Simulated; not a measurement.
Born–Oppenheimer molecular dynamics of BFH3N (6 atoms, charge 0, multiplicity 1). It starts at the highest image of a converged band. Of that band: Neighbouring images differ by up to 4.2 eV, so the band resolves the path poorly. A vibrational analysis at the climbing image gives one clearly imaginary mode, 1998i cm⁻¹: a first-order saddle point.

Method: RHF/cc-pVDZ.

| Quantity | Value |
| --- | --- |
| ensemble | NVE (velocity Verlet) |
| time step | 0.5 fs |
| steps asked | 200 |
| starting velocities drawn for | 100 K |
| seed | 4165 |

First frame:

```xyz
6
Properties=species:S:1:pos:R:3
B 0.371 -0.336 -0.165
N 0.802 0.042 1.238
H 0.180 0.389 1.966
H 1.639 -0.391 1.587
H 1.323 0.607 0.251
F -0.966 -0.309 -0.253
```

Problem. What does the run give?

Solution. All steps were run.

```yaml
steps_done: 200
time_covered: 100 fs
mean_temperature_over_the_second_half: 4905 K
spread_of_the_potential_energy_over_the_second_half: 136.4 meV per atom
mean_potential_energy_of_the_second_half_above_the_start: -414.5 meV per atom
```

The conserved energy stayed within 2.4 meV per atom of its start (net change -0.86 meV per atom), so the integration is sound. The kinetic energy rose, since the run started high on the potential surface and went downhill. A run of 0.1 ps of so small a system gives no equilibrium averages. The orbitals stay closed-shell, which can raise the energy where a bond breaks towards radicals; this wasn't checked here.

Problem. What happens to the structure?

Solution. Between its relaxed ends the band would form N2–H5 and break B1–N2, B1–H5. These pairs go: N2–H5 1.25 → 2.39 Å, B1–N2 1.52 → 1.39 Å, B1–H5 1.40 → 1.26 Å. In the last frame they stand as before the step (other bonds may differ from the relaxed reactants and products). These pairs come and go: their bonding changes 7 times, last at 61 of 100 fs, so the outcome isn't settled. It ends as one piece, BFH3N. Pairs count as bonded within 1.25 times the sum of covalent radii (0.12 Å more for H–H). This is one draw of velocities; another would differ in detail.

Problem. How do temperature and energy run in time?

Solution. 
| time (fs) | T (K) | potential energy less start (eV) | conserved less start (meV/atom) |
| --- | --- | --- | --- |
| 0 | 100 | 0.000 | 0.00 |
| 5 | 60 | 0.021 | 0.02 |
| 10 | 92 | 0.005 | 0.07 |
| 15 | 1868 | -0.910 | 0.64 |
| 20 | 8261 | -4.228 | -1.45 |
| 25 | 4791 | -2.425 | -0.03 |
| 30 | 3214 | -1.610 | -0.09 |
| 35 | 3939 | -1.978 | 1.11 |
| 40 | 4893 | -2.479 | -0.14 |
| 45 | 3692 | -1.857 | 0.03 |
| 50 | 6135 | -3.134 | -2.26 |
| 55 | 3268 | -1.639 | -0.12 |
| 60 | 5746 | -2.922 | -0.56 |
| 65 | 6451 | -3.285 | -0.29 |
| 70 | 4698 | -2.378 | -0.12 |
| 75 | 3715 | -1.870 | -0.11 |
| 80 | 4850 | -2.458 | -0.28 |
| 85 | 6420 | -3.271 | -0.58 |
| 90 | 3761 | -1.894 | -0.25 |
| 95 | 3101 | -1.552 | -0.07 |
| 100 | 7921 | -4.049 | -0.86 |

Time of the run: 87 s on 1 thread of Arm Neoverse V1, with other jobs on the host, peak memory 0.086 GiB.
